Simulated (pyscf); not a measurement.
HO–Si(OH)(O–SiH₃)–O–SiH₃ (SMILES O[Si](O)(O[SiH3])O[SiH3]) + HF (SMILES F) + HF (SMILES F) -> HO–Si(F)(O–SiH₃)–O–SiH₃ (SMILES O[Si](F)(O[SiH3])O[SiH3]) + H₂O (SMILES O) + HF (SMILES F), a multi-bond step (singlet surface; O–Si, F–H, F–H broken, F–Si, H–O, F–H formed). Single points on ωB97X-D3(BJ)/def2-SVP structures (PySCF, gas phase). Energies in kcal/mol from the separated reactants.

Small-basis levels: PySCF, no dispersion term, spherical d functions. AM1 to PM7: differences of heats of formation from MOPAC. Cost: rough CPU time at the saddle relative to B3LYP/6-31G*, from one job on a shared machine.

| level | barrier | reaction energy | cost |
|---|---|---|---|
| BP86/6-31G* | -27.3 | -16.7 | 2 |
| PBE/6-31G* | -31.8 | -16.9 | 1 |
| B3LYP/3-21G | -74.3 | -16.3 | 0.5 |
| B3LYP/6-31G* | ___ | -17.6 | 1 |
| M06-2X/6-31G* | -26.0 | -14.6 | 2 |
| B3LYP/def2-SVP | -21.5 | -11.8 | 1 |
| PM6 | ___ | -19.6 | – |
| ωB97M-D3(BJ)/def2-TZVP | ___ | -9.9 | – |

Problem. Some entries are withheld; supply them.

Solution. 
- B3LYP/6-31G*, barrier: -23.5
- PM6, barrier: 24.7
- ωB97M-D3(BJ)/def2-TZVP, barrier: -6.5

Against the last row the barrier runs from -67.8 (B3LYP/3-21G) to +31.2 kcal/mol (PM6). ωB97M-D3(BJ)/def2-TZVP has limits of its own. On the reactant side the descent ends in a bound adduct (not fully relaxed), 22.8 kcal/mol under the separated species and 16.9 kcal/mol under the saddle at ωB97X-D3(BJ)/def2-TZVP. On the product side the descent ends in an adduct with a O–Si contact, 1.0 kcal/mol under the separated species and 4.4 kcal/mol under the saddle at ωB97X-D3(BJ)/def2-TZVP. At ωB97M-D3(BJ) the saddle lies under the separated reactants, which points to a path from their complex (located at ωB97X-D3(BJ) alone). What is counted as broken (O–Si) persists as a longer contact in the product adduct; parting that adduct is a step of its own. One saddle was located; it need not be the lowest between these sides.
